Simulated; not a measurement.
The input, for the program:

```yaml
crystal:
  periodic: [false, false, false]
  atoms:
    - {symbol: W, position_ang: [0.000000, 0.000000, -1.464300]}
    - {symbol: N, position_ang: [0.000000, 0.000000, 0.228100]}
    - {symbol: H, position_ang: [0.000000, 0.000000, 1.236200]}
basis:
  gaussian: {orbitals: def2-SVP}
total_charge: 1
magnetization: {spin_polarized: true, initial_magnetization: 3}
correlation: {method: bccd, electrons: outside_noble_gas}
scf: {lower_state_search: light}
```

```sh
$ dft run in.yaml --threads 1 --pin off --events-out ev --progress --plain --max-ram 2393MiB
```

Log:

```
512 factors; integrals over basis functions are off by at most 9.5e-4 eV
mean field evaluation 1: about -3284.1167 eV, gradient 4.9e1 eV
mean field evaluation 2: about -3284.1246 eV, gradient 4.9e1 eV
mean field evaluation 4: about -3294.3452 eV, gradient 5.3e0 eV
mean field evaluation 8: about -3294.8123 eV, gradient 1.5e0 eV
mean field evaluation 16: about -3295.1761 eV, gradient 1.0e-3 eV
mean field evaluation 32: about -3237.2735 eV, gradient 6.5e2 eV
mean field evaluation 64: about -3295.1761 eV, gradient 2.5e-3 eV
mean field evaluation 96: about -3284.0766 eV, gradient 1.7e0 eV
mean field evaluation 128: about -3288.0751 eV, gradient 2.0e1 eV
mean field evaluation 160: about -3282.5576 eV, gradient 2.5e1 eV
...
cycle   4  -7.33728354 eV  change    1.4e-2 eV  update   9.5e-3
cycle   5  -7.33278473 eV  change    4.5e-3 eV  update   5.0e-3
cycle   6  -7.33081023 eV  change    2.0e-3 eV  update   1.9e-3
cycle   7  -7.33145681 eV  change   -6.5e-4 eV  update   6.5e-4
cycle   8  -7.33208663 eV  change   -6.3e-4 eV  update   2.9e-4
cycle   9  -7.33219694 eV  change   -1.1e-4 eV  update   1.4e-4
cycle  10  -7.33222698 eV  change   -3.0e-5 eV  update   7.5e-5
cycle  11  -7.33234742 eV  change   -1.2e-4 eV  update   4.2e-5
cycle  12  -7.33233762 eV  change    9.8e-6 eV  update   2.0e-5
cycle  13  -7.33235048 eV  change   -1.3e-5 eV  update   8.5e-6
WARN: the results are in doubt because among natural orbitals full CI differs from the method by -0.118 eV
Total energy: -3302.50840341 eV, -121.3649453049 hartree
In doubt: among natural orbitals full CI differs from the method by -0.118 eV
```

Ran on 1 thread of Arm Neoverse V1, shared host: 11 s wall, 0.17 GiB peak host memory.
